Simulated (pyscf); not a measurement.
water (H₂O) + HO–TiH(F)–F → HO–Ti(OH)(F)–F + hydrogen (H₂), a four-centre exchange (singlet surface; H–O, H–Ti broken, O–Ti, H–H formed). Optimised with ωB97X-D3(BJ)/def2-SVP in PySCF. Energies in eV from the separated reactants.

Small-basis levels: PySCF, no dispersion term, spherical d functions. AM1 to PM7: differences of heats of formation from MOPAC, which are fitted to 298 K values and so differ in kind from electronic energies by zero-point and thermal terms. GFN2-xTB: tblite. Cost: rough CPU time at the saddle relative to B3LYP/6-31G*+LANL2DZ, from one job on a shared machine.

| level | barrier | reaction energy | cost |
|---|---|---|---|
| HF/6-31G*+LANL2DZ | 0.95 | -1.53 | 0.1 |
| MP2/6-31G*+LANL2DZ | 0.06 | -2.24 | 0.1 |
| SVWN5/6-31G*+LANL2DZ | -0.79 | -1.91 | 1 |
| B3LYP/STO-3G | -1.06 | -2.72 | 0.5 |
| B3LYP/3-21G | -0.88 | -2.39 | 0.9 |
| B3LYP/6-31G*+LANL2DZ | 0.07 | -1.75 | 1 |
| M06-2X/6-31G*+LANL2DZ | 0.07 | -1.66 | 3 |
| B3LYP/6-311+G**+LANL2DZ | 0.30 | -1.33 | 2 |
| PBE/def2-SVP | -0.41 | -1.63 | 2 |
| B3LYP/def2-SVP | -0.07 | -1.55 | 1 |
| GFN2-xTB | 0.84 | +0.17 | – |
| PM7 | 0.20 | -2.46 | – |
| ωB97M-D3(BJ)/def2-TZVP | 0.20 | -1.33 | – |

Against the last row the barrier runs from -1.26 (B3LYP/STO-3G) to +0.76 eV (HF/6-31G*+LANL2DZ). At SVWN5/6-31G*+LANL2DZ, B3LYP/STO-3G, B3LYP/3-21G, PBE/def2-SVP, B3LYP/def2-SVP this geometry lies under one side, so the entry may be no barrier of that level: it is a single point on another level's saddle. ωB97M-D3(BJ)/def2-TZVP has limits of its own. On the reactant side the descent ends in an adduct with a O–Ti contact, 0.57 eV under the separated species and 0.67 eV under the saddle at ωB97X-D3(BJ)/def2-TZVP. What is counted as formed (O–Ti) is already present as a longer contact in the reactant adduct; forming that adduct is a step of its own. At the saddle there is also a short H–Ti contact that neither side keeps. At ωB97X-D3(BJ)/def2-TZVP the barrier from the zero used here is 0.10 eV. This is the saddle that the search found; another between the same sides may lie lower.
